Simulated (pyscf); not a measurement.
Thermochemistry of product channels of H₂N–InH₂ + silanol (HO–SiH₃) on the singlet surface, in kJ/mol, from ωB97M-D3(BJ)/def2-TZVP energies (ideal gas, 1 atm, RRHO with modes under 100 cm⁻¹ raised to 100, one conformer, R ln 2 for chiral ones without a mode under 150 cm⁻¹). Structures and frequencies: ωB97X-D3(BJ)/def2-SVP in PySCF.

```csv
products,ΔE,ΔH(298 K),ΔG(900 K),ΔG(1200 K)
HO–SiH₂–NH–InH₂ + hydrogen (H₂),-58.6,-69.9,-24.6,-13.1
H₂N–InH–O–SiH₃ + hydrogen (H₂),-28.8,-36.3,-14.8,-10.7
```

The conformer of HO–SiH₂–NH–InH₂ is not an open chain: its hydroxyl oxygen also coordinates to indium, closing a four-membered ring, and its energies and entropy include this contact. These are energies of the channels, which say nothing of barriers. Elements past Kr carry the def2 core potentials, without spin-orbit coupling.
